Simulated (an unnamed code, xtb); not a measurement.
## Two isomers of C3H5ClF+

Structure I is `C[C+](F)CCl`, a singlet and structure II is `C[C+](Cl)CF`, a singlet. Both are isolated ions in the gas phase, relaxed with B3LYP-D3(BJ)/def2-SVP; the shapes shown needn't be the lowest conformers.

I (Å):

```yaml
atoms:
  - { symbol: C, position_ang: [-2.7615, 0.5677, -1.0027] }
  - { symbol: C, position_ang: [-1.6479, 1.2811, -0.3546] }
  - { symbol: C, position_ang: [-1.1055, 2.5764, -0.7385] }
  - { symbol: Cl, position_ang: [-4.0177, 1.4181, -0.0024] }
  - { symbol: F, position_ang: [-1.1028, 0.6887, 0.6340] }
  - { symbol: H, position_ang: [-2.9022, 0.8129, -2.0628] }
  - { symbol: H, position_ang: [-2.7791, -0.5101, -0.7966] }
  - { symbol: H, position_ang: [-0.1532, 2.3512, -1.2712] }
  - { symbol: H, position_ang: [-1.7682, 3.1252, -1.4184] }
  - { symbol: H, position_ang: [-0.8267, 3.1685, 0.1485] }
```

II (Å):

```yaml
atoms:
  - { symbol: C, position_ang: [0.4017, 1.4090, 0.0902] }
  - { symbol: C, position_ang: [-0.0360, 0.0265, 0.1384] }
  - { symbol: C, position_ang: [-1.1212, -0.3929, 1.0625] }
  - { symbol: Cl, position_ang: [0.6453, -1.1361, -0.8223] }
  - { symbol: F, position_ang: [-1.5779, 0.6547, 1.7798] }
  - { symbol: H, position_ang: [-0.4939, 2.0402, -0.0985] }
  - { symbol: H, position_ang: [1.2046, 1.6080, -0.6274] }
  - { symbol: H, position_ang: [0.6820, 1.7092, 1.1236] }
  - { symbol: H, position_ang: [-1.9348, -0.8560, 0.4624] }
  - { symbol: H, position_ang: [-0.7294, -1.1952, 1.7251] }
```

Energies in hartree; the thermal terms are from B3LYP-D3(BJ)/def2-SVP harmonic frequencies (ideal gas, rigid rotor, one conformer each, 298.15 K, 1 atm) and include the zero-point energy:

```
                              I           II
E, CCSD(T)/def2-SVP  −675.610323  −675.607764
    E, MP2/def2-SVP  −675.539669  −675.536733
  E, MP2/def2-TZVPP  −676.159353  −676.154140
  zero-point energy     0.074314     0.072993
       H(298 K) − E     0.081163     0.079957
       G(298 K) − E     0.044415     0.042822
```

Question: Correct the CCSD(T) difference for the basis set by the MP2 change, then work out ΔE, ΔE₀, ΔH and ΔG for I → II in kcal/mol (1 Eh = 627.51 kcal/mol) and the equilibrium ratio [II]/[I].

Answer: 1. Differences II − I: CCSD(T) +0.002559, MP2 in the small set +0.002936, MP2 in the large set +0.005213 Eh.
2. ΔE = +0.002559 + (+0.005213 − (+0.002936)) = +0.004836 Eh = +3.03 kcal/mol.
3. ΔE₀ = ΔE + ΔZPE = +0.004836 + (−0.001321) Eh = +2.21 kcal/mol.
4. ΔH = ΔE + (−0.001206) Eh = +2.28 kcal/mol.
5. ΔG = ΔE + (−0.001593) Eh = +2.04 kcal/mol, so ΔS = (ΔH − ΔG)/T = +3.4 J/(mol K).
6. kT = 0.9442 mEh, so K = [II]/[I] = exp(−ΔG/kT) = exp(−3.43) ≈ 0.032.

Structure I is favoured at this temperature. An error of 1 kcal/mol in ΔG would change K by a factor of 5.4. Mirror images and further conformers aren't counted.

As drawn, both hold the same kinds of bond in the same numbers.

Other levels gave ΔE = +2.0 (B3LYP-D3(BJ)/def2-SVP); +2.8 (HF/def2-SVP); +1.8 (MP2/def2-SVP); +1.6 (CCSD(T)/def2-SVP) kcal/mol. The correlated steps freeze 9 core orbitals. Programs: unnamed code.

The unnamed code was a development build.
